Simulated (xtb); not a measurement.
xtb input (GFN2-xTB):

```bash
xtb mol.xyz --gfn 2 --sp --chrg 0 --uhf 2
```
mol.xyz:
```
5

O      0.89016265    -0.65592177     0.13419360
C     -0.44143033    -0.29280363     0.14470424
O     -0.58962399     1.00637853    -0.12751672
H      1.38326062    -0.11463318    -0.50615387
H     -1.13898795    -0.93219905    -0.41548666
```

End of the output:

```
         :::::::::::::::::::::::::::::::::::::::::::::::::::::
         ::                     SUMMARY                     ::
         :::::::::::::::::::::::::::::::::::::::::::::::::::::
         :: total energy             -11.095136245507 Eh    ::
         :: gradient norm              0.062588013006 Eh/a0 ::
         :: HOMO-LUMO gap             10.211746003469 eV    ::
         ::.................................................::
         :: SCC energy               -11.148021802417 Eh    ::
         :: -> isotropic ES            0.030445968532 Eh    ::
         :: -> anisotropic ES          0.001428054692 Eh    ::
         :: -> anisotropic XC         -0.002141390437 Eh    ::
         :: -> dispersion             -0.001154920872 Eh    ::
         :: repulsion energy           0.052885556910 Eh    ::
         :: add. restraining           0.000000000000 Eh    ::
         :: total charge               0.000000000000 e     ::
         :::::::::::::::::::::::::::::::::::::::::::::::::::::

           -------------------------------------------------
          |                Property Printout                |
           -------------------------------------------------

    * Orbital Energies and Occupations

         #    Occupation            Energy/Eh            Energy/eV
      -------------------------------------------------------------
         1        2.0000           -0.7405113             -20.1503
         2        2.0000           -0.7195863             -19.5809
         3        2.0000           -0.6518089             -17.7366
         4        2.0000           -0.6069605             -16.5162
         5        2.0000           -0.5850810             -15.9209
         6        2.0000           -0.5684642             -15.4687
         7        2.0000           -0.5086045             -13.8398
         8        2.0000           -0.4871590             -13.2563
         9        1.0000           -0.4629706             -12.5981
        10        1.0000           -0.3223749              -8.7723 (HOMO)
        11                          0.0528998               1.4395 (LUMO)
        12                          0.1279042               3.4805
        13                          0.2025626               5.5120
        14                          0.2258099               6.1446
Note: The following floating-point exceptions are signalling: IEEE_DENORMAL
normal termination of xtb
      -------------------------------------------------------------
                  HL-Gap            0.3752748 Eh           10.2117 eV
             Fermi-level           -0.3049012 Eh           -8.2968 eV

     #   Z          covCN         q      C6AA      α(0)
     1   8 O        1.656    -0.350    19.913     6.024
     2   6 C        2.630     0.171    24.318     8.066
     3   8 O        0.854    -0.273    19.298     5.890
     4   1 H        0.804     0.322     0.657     1.274
     5   1 H        0.923     0.130     1.536     1.938

 Mol. C6AA /au·bohr⁶  :        248.826515
 Mol. C8AA /au·bohr⁸  :       5349.905743
 Mol. α(0) /au        :         23.191787

Wiberg/Mayer (AO) data.
largest (>0.10) Wiberg bond orders for each atom

 ---------------------------------------------------------------------------
     #   Z sym  total        # sym  WBO       # sym  WBO       # sym  WBO
 ---------------------------------------------------------------------------
     1   8 O    2.112 --     2 C    1.050     4 H    0.865     3 O    0.169
     2   6 C    3.318 --     3 O    1.447     1 O    1.050     5 H    0.802
     3   8 O    1.747 --     2 C    1.447     1 O    0.169     5 H    0.124
     4   1 H    0.895 --     1 O    0.865
     5   1 H    0.957 --     2 C    0.802     3 O    0.124
 ---------------------------------------------------------------------------

Topologies differ in total number of bonds
Writing topology from bond orders to xtbtopo.mol

molecular dipole:
                 x           y           z       tot (Debye)
 q only:        0.135      -0.478      -0.387
   full:        0.142      -0.475      -0.680       2.138
molecular quadrupole (traceless):
                xx          xy          yy          xz          yz          zz
 q only:        1.946       2.546      -2.026      -1.273       0.684       0.080
  q+dip:        2.085       4.023      -2.731      -1.315       1.412       0.645
   full:        2.629       3.839      -2.990      -1.373       1.219       0.361

           -------------------------------------------------
          | TOTAL ENERGY              -11.095136245507 Eh   |
          | GRADIENT NORM               0.062588013006 Eh/α |
          | HOMO-LUMO GAP              10.211746003469 eV   |
           -------------------------------------------------

------------------------------------------------------------------------
------------------------------------------------------------------------
 total:
 SCF:
```
